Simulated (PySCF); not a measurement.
PySCF input (M06-2X/def2-TZVPD):

```python
from pyscf import gto, scf, dft

mol = gto.M(
    atom='''
    F    -1.02012856   -0.25279695    0.03047619
    C    -0.03126398    0.59606588    0.00107136
    F     1.04097121   -0.14458031   -0.03119043
    ''',
    basis='def2-tzvpd',
    charge=1,
    spin=1,
    verbose=4,
)

mf = dft.UKS(mol, xc='m062x').density_fit(auxbasis='def2-universal-jkfit')
mf.grids.level = 4
mf.conv_tol = 1e-9
mf.max_cycle = 100
mf.max_memory = 1500
mf.kernel()
if not mf.converged:
    mf = mf.newton()
    mf.kernel(mf.make_rdm1())
for _ in range(2):
    mo, _, stable, _ = mf.stability(return_status=True)
    if stable:
        break
    mf.kernel(mf.make_rdm1(mo, mf.mo_occ))
mf.analyze()
```

End of the output:

```
Extra cycle  E= -237.273633996223  delta_E= -6.08e-12  |g|= 7.38e-06  |ddm|= 6.57e-06
converged SCF energy = -237.273633996223  <S^2> = 0.75614266  2S+1 = 2.0061333
uhf_internal: lowest eigs of H = [0.34333554 0.35190273 0.40141142]
<class 'pyscf.df.df_jk.DFUKS'> wavefunction is stable in the internal stability analysis
**** SCF Summaries ****
Total Energy =                        -237.273633996223225
Nuclear Repulsion Energy =              64.600613404170460
One-electron Energy =                 -448.366559303237750
Two-electron Energy =                  146.492311902844051
Two-electron Coulomb Energy =          172.242924212212245
DFT Exchange-Correlation Energy =      -25.750612309368201
HOMO-LUMO gap [eV] =                     8.804893419594652
**** MO energy ****
                             alpha | beta                alpha | beta
MO #1   energy= -25.6893686825486  | -25.6862425700726  occ= 1 | 1
MO #2   energy= -25.6893477413695  | -25.6862157945855  occ= 1 | 1
MO #3   energy= -11.2246454162172  | -11.2079049082006  occ= 1 | 1
MO #4   energy= -1.83876561257321  | -1.82654924755852  occ= 1 | 1
MO #5   energy= -1.75856002917885  | -1.74712823182978  occ= 1 | 1
MO #6   energy= -1.17003045771155  | -1.13966270397512  occ= 1 | 1
MO #7   energy= -1.05201509555834  | -1.02282091422092  occ= 1 | 1
MO #8   energy= -1.02329938082342  | -0.991264953071169 occ= 1 | 1
MO #9   energy= -0.999331820499384 | -0.97412483500366  occ= 1 | 1
MO #10  energy= -0.903251667724392 | -0.907502292818277 occ= 1 | 1
MO #11  energy= -0.895011546107465 | -0.883969907842454 occ= 1 | 1
MO #12  energy= -0.828229837874495 | -0.504655970188256 occ= 1 | 0
MO #13  energy= -0.433162883746498 | -0.385793813537468 occ= 0 | 0
MO #14  energy= -0.179342354513904 | -0.15823015062095  occ= 0 | 0
MO #15  energy= -0.170476879248005 | -0.156871947196155 occ= 0 | 0
MO #16  energy= -0.125681927132626 | -0.129993020779549 occ= 0 | 0
MO #17  energy= -0.112104896967107 | -0.110336102872067 occ= 0 | 0
MO #18  energy= -0.0776247822051211 | -0.0711721382585344 occ= 0 | 0
MO #19  energy= -0.0766379521769113 | -0.065526968060165 occ= 0 | 0
MO #20  energy= -0.0512892322037865 | -0.0505597013464621 occ= 0 | 0
MO #21  energy= -0.0491909733278126 | -0.0416238808503775 occ= 0 | 0
MO #22  energy= -0.0434208014471809 | -0.0390042719863358 occ= 0 | 0
MO #23  energy= 0.000212693044750012 | -0.0201745461148437 occ= 0 | 0
MO #24  energy= 0.0254344329292014 | 0.0287004450010429 occ= 0 | 0
MO #25  energy= 0.0728269036526382 | 0.0721763983479021 occ= 0 | 0
MO #26  energy= 0.0834658445451261 | 0.0846708464863778 occ= 0 | 0
MO #27  energy= 0.0958176072784034 | 0.0854747265122138 occ= 0 | 0
MO #28  energy= 0.118516962817708  | 0.0879494571208376 occ= 0 | 0
MO #29  energy= 0.133512402608706  | 0.125620270634732  occ= 0 | 0
MO #30  energy= 0.136427252037756  | 0.137171453424772  occ= 0 | 0
MO #31  energy= 0.154357800053821  | 0.154990151491279  occ= 0 | 0
MO #32  energy= 0.21417491052648   | 0.207123922812884  occ= 0 | 0
MO #33  energy= 0.216479483365873  | 0.218121762989665  occ= 0 | 0
MO #34  energy= 0.263263092016231  | 0.264486520639331  occ= 0 | 0
MO #35  energy= 0.326081036340641  | 0.323504012605216  occ= 0 | 0
MO #36  energy= 0.341436952819645  | 0.343278463250009  occ= 0 | 0
MO #37  energy= 0.394277222915364  | 0.393222010894297  occ= 0 | 0
MO #38  energy= 0.398106213381578  | 0.39419561687068   occ= 0 | 0
MO #39  energy= 0.400643570320582  | 0.396679114534421  occ= 0 | 0
MO #40  energy= 0.432680562269628  | 0.426114856807509  occ= 0 | 0
MO #41  energy= 0.466889172196172  | 0.46838810082771   occ= 0 | 0
MO #42  energy= 0.539179125041757  | 0.53111436838194   occ= 0 | 0
MO #43  energy= 0.542995265094181  | 0.537827380008857  occ= 0 | 0
MO #44  energy= 0.548607752559954  | 0.541722202121136  occ= 0 | 0
MO #45  energy= 0.58037835730449   | 0.582921550923572  occ= 0 | 0
MO #46  energy= 0.619048602620779  | 0.616546616024234  occ= 0 | 0
MO #47  energy= 0.684439069400746  | 0.680236204898524  occ= 0 | 0
MO #48  energy= 0.721875842462207  | 0.707781400151116  occ= 0 | 0
MO #49  energy= 0.774333309485943  | 0.771828528640013  occ= 0 | 0
MO #50  energy= 0.788846262917988  | 0.788034828523076  occ= 0 | 0
MO #51  energy= 0.838603867228746  | 0.835807351966224  occ= 0 | 0
MO #52  energy= 0.84822040064346   | 0.836811834187838  occ= 0 | 0
MO #53  energy= 0.853657589050278  | 0.845892249068828  occ= 0 | 0
MO #54  energy= 0.92482155677066   | 0.89971104905639   occ= 0 | 0
MO #55  energy= 0.927538399787482  | 0.910137240090416  occ= 0 | 0
MO #56  energy= 1.0827093289783    | 1.0798041424742    occ= 0 | 0
MO #57  energy= 1.17152062602957   | 1.20729705269887   occ= 0 | 0
MO #58  energy= 1.25503736172437   | 1.26157804069358   occ= 0 | 0
MO #59  energy= 1.80338261993518   | 1.79083950286178   occ= 0 | 0
MO #60  energy= 1.80527368291487   | 1.80928453462755   occ= 0 | 0
MO #61  energy= 1.82242806614223   | 1.81907195748219   occ= 0 | 0
MO #62  energy= 1.83588620993127   | 1.83874439077341   occ= 0 | 0
MO #63  energy= 1.84898797011738   | 1.85131426621091   occ= 0 | 0
MO #64  energy= 1.92448093498888   | 1.92131597101528   occ= 0 | 0
MO #65  energy= 1.93392614970049   | 1.9262762335199    occ= 0 | 0
MO #66  energy= 1.99960463140033   | 2.00012536316974   occ= 0 | 0
MO #67  energy= 2.09089132883652   | 2.095182923253     occ= 0 | 0
MO #68  energy= 2.13761628470397   | 2.12609004849411   occ= 0 | 0
MO #69  energy= 2.27316371566365   | 2.27435260821942   occ= 0 | 0
MO #70  energy= 2.36772615404684   | 2.37674064159489   occ= 0 | 0
MO #71  energy= 2.51329036873919   | 2.49920919203128   occ= 0 | 0
MO #72  energy= 2.69041043984126   | 2.71142095400109   occ= 0 | 0
MO #73  energy= 2.7044506749862    | 2.72075520531725   occ= 0 | 0
MO #74  energy= 2.73183447356738   | 2.74637791754844   occ= 0 | 0
MO #75  energy= 2.77091217635999   | 2.78739520581085   occ= 0 | 0
MO #76  energy= 2.83998026722493   | 2.84313206940018   occ= 0 | 0
MO #77  energy= 2.84039455710546   | 2.85711383925542   occ= 0 | 0
MO #78  energy= 2.87405673696649   | 2.87761282162101   occ= 0 | 0
MO #79  energy= 2.91438352928417   | 2.92199249969707   occ= 0 | 0
MO #80  energy= 2.92203425088311   | 2.93369887593067   occ= 0 | 0
MO #81  energy= 3.17149135859727   | 3.16465401986408   occ= 0 | 0
MO #82  energy= 3.30446990200564   | 3.31311379544601   occ= 0 | 0
MO #83  energy= 3.38391986354935   | 3.38583627429659   occ= 0 | 0
MO #84  energy= 3.47961303090596   | 3.47527142770257   occ= 0 | 0
MO #85  energy= 3.57016594016474   | 3.56699087896029   occ= 0 | 0
MO #86  energy= 3.58855304122572   | 3.58536497397837   occ= 0 | 0
MO #87  energy= 3.74694073460176   | 3.75076680731924   occ= 0 | 0
MO #88  energy= 3.77356683447401   | 3.76850660658295   occ= 0 | 0
MO #89  energy= 4.89239312767009   | 4.88331647054217   occ= 0 | 0
MO #90  energy= 4.90331945996394   | 4.90341371480679   occ= 0 | 0
MO #91  energy= 6.50371436096005   | 6.50342841443745   occ= 0 | 0
MO #92  energy= 6.51517882038248   | 6.51579407647455   occ= 0 | 0
MO #93  energy= 6.51611776539893   | 6.51687629650377   occ= 0 | 0
MO #94  energy= 6.51648166061775   | 6.51739469472369   occ= 0 | 0
MO #95  energy= 6.52146055476126   | 6.52231134601625   occ= 0 | 0
MO #96  energy= 6.58183038808204   | 6.58155274086583   occ= 0 | 0
MO #97  energy= 6.62006940063562   | 6.61951462039506   occ= 0 | 0
MO #98  energy= 6.73168689946992   | 6.73071467866246   occ= 0 | 0
MO #99  energy= 6.83795364860811   | 6.838440926348     occ= 0 | 0
MO #100 energy= 6.87849150587826   | 6.87692090694255   occ= 0 | 0
MO #101 energy= 6.95800962297494   | 6.95535049208651   occ= 0 | 0
MO #102 energy= 7.00305979041905   | 7.00170700891342   occ= 0 | 0
MO #103 energy= 7.12672408553572   | 7.12480139767746   occ= 0 | 0
MO #104 energy= 7.27481794461287   | 7.27181775134475   occ= 0 | 0
[...]
```

This state (charge 1, doublet) is run at the relaxed geometry of the species with charge 0 and multiplicity 1.
